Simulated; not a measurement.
# quartet SiH3S at 6 levels

Wanted: a comparison of 6 runs (U-revPBE/STO-3G, UB3LYP/STO-3G, UBHLYP/STO-3G, UHSE06/STO-3G, UPBE/STO-3G, UCCSD/STO-3G) of quartet SiH3S. 

The calculation is run with an electronic-structure code.

31 further runs of the same task are left out: 31 set aside as unsound or not needed.

## (1) The system as given

SiH3S has 5 atoms, charge 0, and is taken as a quartet. As SMILES of the parent species, `[SiH2]S`. The coordinates come from a PBE0-D4/def2-TZVP relaxation. This is one conformer, not always the lowest. That shape belongs to the parent species and isn't relaxed for this state.

Bond lengths: Si1–S2 2.132 Å, Si1–H3 1.492 Å, Si1–H4 1.488 Å, S2–H5 1.344 Å. Angles: Si1–S2–H5 94.7°, S2–Si1–H3 111.4°, S2–Si1–H4 105.0°, H3–Si1–H4 110.5°.

## (2) The energy at U-revPBE/STO-3G (run 1)

File job.yaml:

```yaml
crystal:
  periodic: [false, false, false]
  atoms:
    - symbol: Si
      position_ang: [-0.096300, -0.694000, -0.309300]
    - symbol: S
      position_ang: [0.273100, 1.406000, -0.294500]
    - symbol: H
      position_ang: [-0.094500, -1.256800, 1.073000]
    - symbol: H
      position_ang: [-1.440300, -0.843200, -0.929900]
    - symbol: H
      position_ang: [1.407800, 1.314300, 0.419300]
basis:
  gaussian: {orbitals: STO-3G}
magnetization: {spin_polarized: true, initial_magnetization: 3}
accuracy: high
hamiltonian: {xc: {name: revPBE}}
```

Launch:

```
$ dft run job.yaml --threads 1 --pin off --max-ram 2610MiB --events-out events.jsonl --progress --plain --runs-dir runs
```

Standard output:

```text
Warning: RAYON_NUM_THREADS=1 ignored (pool sized by the plan → 1); use --threads N
Functional definition: revPBE
  name "revPBE"
  parameter kappa = 1.245
  parameter beta = 0.06672455060314922
  exchange = pbe_x(kappa = kappa, mu = beta*pi^2/3)
  correlation = pbe_c(beta = beta)
364 factors; integrals over basis functions are off by at most 2.7e-8 eV
mean field evaluation 1: about -18536.3460 eV, gradient 8.8e0 eV
mean field evaluation 2: about -18535.7818 eV, gradient 1.1e1 eV
mean field evaluation 4: about -18536.9246 eV, gradient 2.9e0 eV
mean field evaluation 8: about -18537.0883 eV, gradient 5.1e-2 eV
mean field evaluation 16: about -18537.0884 eV, gradient 2.8e-5 eV
mean field evaluation 32: about -18536.6730 eV, gradient 2.1e-1 eV
mean field -18537.08837077 eV, -681.2254327358 hartree, gradient 7.2e-8 eV, S^2 3.752143; 4 other end points of the search recorded, 0 dependent functions left out
reference -18537.08837300 eV, -681.2254328181 hartree; 18, 15 occupied and 3, 6 virtual orbitals, 364 factors
Total energy: -18537.08837300 eV, -681.2254328181 hartree
```

It took 2 s on 1 thread of Intel Xeon Platinum 8488C (Sapphire Rapids), shared host; peak memory 0.15 GiB.

## (3) The energy at UB3LYP/STO-3G (run 2)

File input.yaml:

```yaml
crystal:
  periodic: [false, false, false]
  atoms:
    - {symbol: Si, position_ang: [-0.096300, -0.694000, -0.309300]}
    - {symbol: S, position_ang: [0.273100, 1.406000, -0.294500]}
    - {symbol: H, position_ang: [-0.094500, -1.256800, 1.073000]}
    - {symbol: H, position_ang: [-1.440300, -0.843200, -0.929900]}
    - {symbol: H, position_ang: [1.407800, 1.314300, 0.419300]}
basis:
  gaussian:
    orbitals: STO-3G
total_charge: 0
magnetization:
  spin_polarized: true
  initial_magnetization: 3
hamiltonian:
  xc: {name: B3LYP}
accuracy: high
```

Launch:

```
$ dft run input.yaml --threads 1 --pin off --max-ram 2610MiB --events-out events.jsonl --progress --plain --runs-dir runs
```

Standard output:

```text
Warning: RAYON_NUM_THREADS=1 ignored (pool sized by the plan → 1); use --threads N
Functional definition: B3LYP
  name "B3LYP"
  parameter a0 = 0.2
  parameter ax = 0.72
  parameter ac = 0.81
  exchange = (1 - a0 - ax)*slater_x + ax*b88_x + a0*exact_x
  correlation = (1 - ac)*vwn_rpa_c + ac*lyp_c
364 factors; integrals over basis functions are off by at most 2.7e-8 eV
mean field evaluation 1: about -18540.2307 eV, gradient 7.2e0 eV
mean field evaluation 2: about -18540.5417 eV, gradient 5.8e0 eV
mean field evaluation 4: about -18540.8338 eV, gradient 7.6e-1 eV
mean field evaluation 8: about -18540.8368 eV, gradient 2.6e-2 eV
mean field evaluation 16: about -18540.8368 eV, gradient 2.6e-5 eV
mean field -18540.83680801 eV, -681.3631852639 hartree, gradient 6.3e-8 eV, S^2 3.752344; 2 other end points of the search recorded, 0 dependent functions left out
reference -18540.83683467 eV, -681.3631862436 hartree; 18, 15 occupied and 3, 6 virtual orbitals, 364 factors
Total energy: -18540.83683467 eV, -681.3631862436 hartree
```

It took 1.5 s on 1 thread of Intel Xeon Platinum 8488C (Sapphire Rapids), shared host; peak memory 0.15 GiB.

Runs 3 to 4 aren't shown in full; the table further down has their settings and results.

## (4) A single-point energy at UPBE/STO-3G (run 5)

job.yaml, as its differences from that of step 2:

```diff
@@ -14,5 +14,9 @@
 basis:
-  gaussian: {orbitals: STO-3G}
-magnetization: {spin_polarized: true, initial_magnetization: 3}
+  gaussian:
+    orbitals: STO-3G
 accuracy: high
-hamiltonian: {xc: {name: revPBE}}
+hamiltonian:
+  xc: pbe
+magnetization:
+  spin_polarized: true
+  initial_magnetization: 3
```

Launch:

```
$ dft run job.yaml --threads 1 --pin off --max-ram 2610MiB --events-out events.jsonl --progress --plain --runs-dir runs
```

Standard output:

```text
Warning: RAYON_NUM_THREADS=1 ignored (pool sized by the plan → 1); use --threads N
Functional definition: PBE
  name "PBE"
  parameter kappa = 0.804
[... 3 set-up lines as earlier in the session ...]
364 factors; integrals over basis functions are off by at most 2.7e-8 eV
mean field evaluation 1: about -18530.4440 eV, gradient 8.4e0 eV
mean field evaluation 2: about -18529.8354 eV, gradient 1.1e1 eV
mean field evaluation 4: about -18530.9154 eV, gradient 3.1e0 eV
mean field evaluation 8: about -18531.1131 eV, gradient 5.8e-2 eV
mean field evaluation 16: about -18531.1132 eV, gradient 7.4e-5 eV
mean field evaluation 32: about -18530.7091 eV, gradient 2.3e-1 eV
mean field -18531.11319904 eV, -681.0058492251 hartree, gradient 4.9e-8 eV, S^2 3.751831; 4 other end points of the search recorded, 0 dependent functions left out
reference -18531.11320084 eV, -681.0058492912 hartree; 18, 15 occupied and 3, 6 virtual orbitals, 364 factors
Total energy: -18531.11320084 eV, -681.0058492912 hartree
```

It took 2.1 s on 1 thread of Intel Xeon Platinum 8488C (Sapphire Rapids), shared host; peak memory 0.15 GiB.

## (5) A single-point energy at UCCSD/STO-3G (run 6)

File job.yaml:

```yaml
crystal:
  periodic: [false, false, false]
  atoms:
    - {symbol: Si, position_ang: [-0.096300, -0.694000, -0.309300]}
    - {symbol: S, position_ang: [0.273100, 1.406000, -0.294500]}
    - {symbol: H, position_ang: [-0.094500, -1.256800, 1.073000]}
    - {symbol: H, position_ang: [-1.440300, -0.843200, -0.929900]}
    - {symbol: H, position_ang: [1.407800, 1.314300, 0.419300]}
basis:
  gaussian: {orbitals: STO-3G}
total_charge: 0
magnetization: {spin_polarized: true, initial_magnetization: 3}
correlation: {method: ccsd, frozen_orbitals: {H: 0, S: 5, Si: 5}}
accuracy: high
scf: {omitted_lower_state_checks: [cluster_reference, increment]}
```

Launch:

```
$ dft run job.yaml --threads 1 --pin off --max-ram 2610MiB --events-out events.jsonl --progress --plain --runs-dir runs
```

Standard output:

```text
Warning: RAYON_NUM_THREADS=1 ignored (pool sized by the plan → 1); use --threads N
[... 12 lines left out ...]
10 core orbitals not correlated: weight in the atoms' cores, before any rotation towards them, 1.000 or more for the frozen orbitals, at most 0.000 for the correlated occupied ones
[... 35 lines left out ...]
Total energy: -18510.79844516 eV, -680.2592957897 hartree
Checks for a lower state left out: cluster_reference, increment
```

It took 0.26 s on 1 thread of Intel Xeon Platinum 8488C (Sapphire Rapids), shared host.

## (6) All runs side by side

```
run            level  frozen core orbitals  energy (Eh)   ⟨S²⟩  wall time
  1  U-revPBE/STO-3G                     –  -681.225433  3.752        2 s
  2    UB3LYP/STO-3G                     –  -681.363186  3.752      1.5 s
  3    UBHLYP/STO-3G                     –  -681.365786  3.754      1.7 s
  4    UHSE06/STO-3G                     –  -681.095566  3.753      1.8 s
  5      UPBE/STO-3G                     –  -681.005849  3.752      2.1 s
  6     UCCSD/STO-3G                    10  -680.259296  3.763     0.26 s
```

## (7) Outcome

```
                                           quantity          value
                                run 6: total energy  -680.25930 Eh
run 6: correlation energy (10 core orbitals frozen)      -63.2 mEh
           run 6: ⟨S²⟩ of the reference determinant          3.763
                               run 6: T1 diagnostic          0.011
```

What this shows: Totals of different functionals can't be ranked against each other. In runs 1, 2, 3, 4, 5, 6 the basis is minimal, so the values are rough. All runs together took 9.4 s, the longest 2.1 s.
